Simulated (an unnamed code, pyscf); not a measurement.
water (H₂O) + O atom (O) [triplet] -> H atom (H•) + •O–OH, a substitution at O on the triplet surface: H–O broken, O–O formed. PySCF, gas phase, ωB97X-D3(BJ)/def2-SVP geometries. Wave-function energies: unnamed code, frozen core, RHF or UHF references. In kJ/mol, from the separated reactants.

```csv
level,barrier,reaction energy
r²SCAN/def2-TZVP,236.95,+198.85
ωB97X-D3(BJ)/def2-TZVP,292.15,+208.49
CCSD(T)/cc-pV(D+d)Z,318.67,+247.37
CCSDT(Q)/cc-pV(D+d)Z,313.30,+244.74
CCSD(T)/cc-pV(T+d)Z,314.41,+247.81
CCSD(T)/cc-pV(Q+d)Z,313.15,+246.70
```

In cc-pV(D+d)Z, going from CCSD(T) to CCSDT(Q) shifts the barrier by -5.36 and the reaction energy by -2.64 kJ/mol. With HF in the quadruple-zeta basis and the correlation energy extrapolated as X⁻³ from X = 3, 4, CCSD(T) gives 310.17 and +244.21; adding the double-zeta shift gives ΔE‡ = 304.80 and ΔE = +241.58 kJ/mol, without core correlation, relativity or geometry relaxation at these levels. H• + •O–OH also meet on a surface of lower spin, which isn't treated here. One saddle was located; it need not be the lowest between these sides. The angle at the attacked O is 163°. A UHF reference is spin-contaminated (<S²> up to 2.20, against 2 for a pure triplet). Left out: the spin-orbit lowering of O.
